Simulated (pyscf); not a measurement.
Two hydrogen shifts open to •H₂C–CH₂–NH₂ in the gas phase (doublet surface; β-scission to ethylene and •NH₂, which competes with them, is left out):
A. H₃C–CH•–NH₂ (C–H broken; C–H formed)
B. H₃C–CH₂–NH• (H–N broken; C–H formed)

PySCF, gas phase, ωB97X-D3(BJ)/def2-SVP geometries. MP2 and CC: frozen core, UHF for open shells. ΔMP2 is the change of the MP2 total energy from the triple- to the quadruple-zeta basis.

Task: Rank the routes by free-energy barrier at 900 K, lowest first, for CCSD(T)/def2-TZVPP + ΔMP2(QZVPP) energies (ideal gas, 1 atm, RRHO with modes under 100 cm⁻¹ raised to 100, one conformer, R ln 2 for chiral ones without a mode under 150 cm⁻¹).

Result: B (1.58 eV), A (1.61 eV)

Route B has the lower barrier of the two, by 0.03 eV. The most stable products are those of A (ΔG = -0.42 eV), whose barrier is 0.03 eV higher: with one conformer each and no tunnelling, too small a gap to tell which product forms faster. At 298 K B still has the lower barrier. Only these routes are compared; each barrier is that of the saddle found, and lower ones may exist. The CCSD(T) − MP2 part came from the unnamed code, without density fitting, on the same reference.
